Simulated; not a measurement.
Input file:

```yaml
crystal:
  periodic: [false, false, false]
  atoms:
    - {symbol: H, position_ang: [-2.280274, 0.000000, 0.000000]}
    - {symbol: H, position_ang: [-1.292274, 0.000000, 0.000000]}
    - {symbol: B, position_ang: [0.200726, 0.000000, 0.000000]}
    - {symbol: H, position_ang: [0.709799, 0.000000, 1.077008]}
    - {symbol: H, position_ang: [0.709799, 0.000000, -1.077008]}
basis:
  gaussian: {orbitals: 6-31G, fitting: {mean_field: def2-universal-jkfit}}
magnetization: {spin_polarized: false, initial_magnetization: 1}
correlation: {method: bccd_t, electrons: outside_noble_gas}
scf: {lower_state_search: light}
output: {forces: true}
```

```sh
$ dft run in.yaml --threads 1 --pin off --events-out ev --progress --plain --max-ram 2393MiB
```

The program prints:

```
147 factors; integrals over basis functions are off by at most 7.0e-2 eV
mean field evaluation 1: about -729.4191 eV, gradient 9.0e0 eV
mean field evaluation 2: about -729.9648 eV, gradient 2.7e0 eV
mean field evaluation 4: about -730.0189 eV, gradient 3.2e-1 eV
mean field evaluation 8: about -729.4192 eV, gradient 9.0e0 eV
mean field evaluation 16: about -728.7331 eV, gradient 2.7e-6 eV
mean field evaluation 32: about -728.6735 eV, gradient 2.8e0 eV
mean field -730.02441290 eV, -26.8279023459 hartree, gradient 2.7e-6 eV, S^2 0.750000; 3 other end points of the search recorded, 0 dependent functions left out
determinant -730.02441290 eV, -26.8279023459 hartree, with singles and doubles -732.47374201 eV, -26.9179135302 hartree
determinant -728.73312776 eV, -26.7804484921 hartree, with singles and doubles -731.37960333 eV, -26.8777046754 hartree
1 core orbitals not correlated: weight in the atoms' cores, before any rotation towards them, 1.000 or more for the frozen orbitals, at most 0.000 for the correlated occupied ones
reference -730.02441290 eV, -26.8279023459 hartree; 4, 3 occupied and 12, 13 virtual orbitals, 147 factors
second order -1.71791434 eV of doubles, -0.12447337 eV of singles
cycle   1  -2.45405144 eV  change   -4.7e-3 eV  update   4.3e-3
cycle   2  -2.45245220 eV  change    1.6e-3 eV  update   1.9e-3
cycle   3  -2.45140808 eV  change    1.0e-3 eV  update   8.1e-4
cycle   4  -2.45105477 eV  change    3.5e-4 eV  update   2.3e-4
cycle   5  -2.45102809 eV  change    2.7e-5 eV  update   7.0e-5
cycle   6  -2.45104176 eV  change   -1.4e-5 eV  update   2.8e-5
cycle   7  -2.45105700 eV  change   -1.5e-5 eV  update   1.1e-5
cycle   8  -2.45106338 eV  change   -6.4e-6 eV  update   3.0e-6
cycle   9  -2.45106411 eV  change   -7.3e-7 eV  update   6.2e-7
perturbative correction -0.02964064 eV, -0.0010892733 hartree
the calculation of the forces begins
mean field evaluation 64: about -730.0244 eV, gradient 2.7e-6 eV
Total energy: -732.50511765 eV, -26.9190665640 hartree
Atom 0 at    -2.280274     0.000000     0.000000 Å, force     0.053650     0.000000     0.000000 eV/Å
Atom 1 at    -1.292274     0.000000     0.000000 Å, force     0.191103    -0.000000    -0.000000 eV/Å
Atom 2 at     0.200726     0.000000     0.000000 Å, force    -0.818228     0.000000    -0.000000 eV/Å
Atom 3 at     0.709799     0.000000     1.077008 Å, force     0.286738    -0.000000     0.147896 eV/Å
Atom 4 at     0.709799     0.000000    -1.077008 Å, force     0.286738    -0.000000    -0.147896 eV/Å
Dipole moment:     0.196559     0.000000     0.000000 e Å
```

Forces (eV/Å):
```
H    0.054  0.000  0.000
H    0.191  0.000  0.000
B   -0.818  0.000  0.000
H    0.287  0.000  0.148
H    0.287  0.000 -0.148
```

Ran on 1 thread of Arm Neoverse N1, shared host: 0.66 s wall, 0.07 GiB peak host memory.
